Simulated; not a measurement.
Reactions of C4H8N2, SMILES `C=C(C)NC=N`.

Computed with an electronic-structure code on PBE0-D4/def2-TZVP structures; ΔE is electronic, products minus reactants. CCSD(T)/CBS adds triple-zeta CCSD(T) − MP2 to the extrapolated MP2 energy (def2 sets, frozen cores). This one scheme is used for every species, atoms too. Functionals use def2-TZVPP. Open shells (•) are unrestricted, without spin–orbit coupling. Spin–orbit coupling would lower the free atoms: a little for C. One conformer a species, not always the lowest.

| reaction | PBE0-D4 (kJ/mol) | MP2/CBS(def2) (kJ/mol) | ωB97M-V (kJ/mol) |
| --- | --- | --- | --- |
| `C=C(C)NC=N` → `C#CN(C)CN` | 170 | 149 | 161 |
| `C=C(C)NC=N` → `C/N=C\C=N\C` | 78 | 79 | 77 |
| `C=C(C)NC=N` → 4 C• + 8 H• + 2 N• | 5759 | 5779 | 5722 |
| `C=C(C)NC=N` → `CNCC=C=N` | 98 | 100 | 96 |
| `C=C(C)NC=N` → `CC1(N)CC1=N` | 107 | 108 | 110 |

**Question.** Give the CCSD(T)/CBS values in the same order. (Estimate.)

**Answer.** The calculation gave: 157, 70, 5682, 98, 112 kJ/mol.

Largest T1 diagnostic: 0.013, for `C=C(C)NC=N`.

Wall times of runs on species here (14 atoms): PBE0-D4/def2-TZVPP single point (5 runs), 1.8 to 3.9 s each; CCSD(T)/def2-TZVPP single point (5 runs), 5 to 18 min each. They ran on 4 threads of various AMD EPYC and Arm Neoverse processors. The hosts were shared, so the times are rough. The program was a development build.
